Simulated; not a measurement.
Input file:

```yaml
crystal:
  periodic: [false, false, false]
  atoms:
    - {symbol: C, position_ang: [0.000000, 0.000000, 0.000000]}
    - {symbol: H, position_ang: [0.000000, 0.000000, 1.708000]}
basis:
  gaussian: {orbitals: cc-pVTZ}
magnetization: {spin_polarized: true, initial_magnetization: 3}
hamiltonian: {xc: hf, pseudopotentials: {relativity: scalar}}
accuracy: high
output: {orbitals: {seedname: orbitals}}
```

```sh
$ dft run in.yaml --threads 1 --pin off --events-out ev --progress --plain --max-ram 2393MiB
```

Log:

```
575 factors; integrals over basis functions are off by at most 2.8e-9 eV
mean field evaluation 1: about -1039.1706 eV, gradient 7.3e0 eV
mean field evaluation 2: about -1039.1719 eV, gradient 7.3e0 eV
mean field evaluation 4: about -1039.9330 eV, gradient 1.9e0 eV
mean field evaluation 8: about -1040.0386 eV, gradient 1.7e-3 eV
mean field -1040.03857594 eV, -38.2207127022 hartree, gradient 5.5e-8 eV, S^2 3.797663; 0 other end points of the search recorded, 0 dependent functions left out
reference -1040.03857594 eV, -38.2207127022 hartree; 5, 2 occupied and 39, 42 virtual orbitals, 575 factors
Total energy: -1040.03857594 eV, -38.2207127022 hartree
Relativity: scalar
```

Ran on 1 thread of INTEL XEON PLATINUM 8581C, shared host: 0.18 s wall, 0.17 GiB peak host memory.

Hardware: one thread of Intel Xeon Platinum 8581C. The machine was shared with other jobs. The program was a development build.
